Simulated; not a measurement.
A set of cells, compared by their volume per atom.

Cell A: BN (wurtzite, P6₃mc), 4 atoms in the cell, k-point mesh 18×18×8 on the run's own vectors.
```yaml
crystal:
  lattice:
    - [2.54166, 0.00000, 0.00000]
    - [-1.27083, 2.20114, 0.00000]
    - [0.00000, 0.00000, 4.20360]
  atoms:
    - { symbol: B, position: [0.66667, 0.33333, 0.99976] }
    - { symbol: B, position: [0.33333, 0.66667, 0.49976] }
    - { symbol: N, position: [0.66667, 0.33333, 0.62524] }
    - { symbol: N, position: [0.33333, 0.66667, 0.12524] }
```

Cell B: BN (P6₃/mmc), 4 atoms in the cell; flat layers stacked with N directly above N, not the stacking of ordinary hexagonal BN, where B sits above N; this is a cell from a database of computed structures that this text hasn't matched to a measured one, k-point mesh 18×18×6 on the run's own vectors.
```yaml
crystal:
  lattice:
    - [2.50580, 0.00000, 0.00000]
    - [-1.25290, 2.17009, 0.00000]
    - [0.00000, 0.00000, 7.10263]
  atoms:
    - { symbol: B, position: [0.66667, 0.33333, 0.75000] }
    - { symbol: B, position: [0.33333, 0.66667, 0.25000] }
    - { symbol: N, position: [0.00000, 0.00000, 0.75000] }
    - { symbol: N, position: [0.00000, 0.00000, 0.25000] }
```

Plane-wave PAW calculations with the program, its default PAW set. Each column's cells are at rest at that level. Cells are local rest points, mostly with their start's symmetry. The meshes named are those of the closing points.

Values (Å³):

| cell | PBE+D3(BJ) | r2SCAN+D4 (own geometry) |
|---|---|---|
| A | 5.88 | 5.86 |
| B | 9.66 | 9.56 |

With PBE+D3(BJ) the value of B exceeds that of A by 3.78 Å³. With r2SCAN+D4 (own geometry) the value of B exceeds that of A by 3.7 Å³.
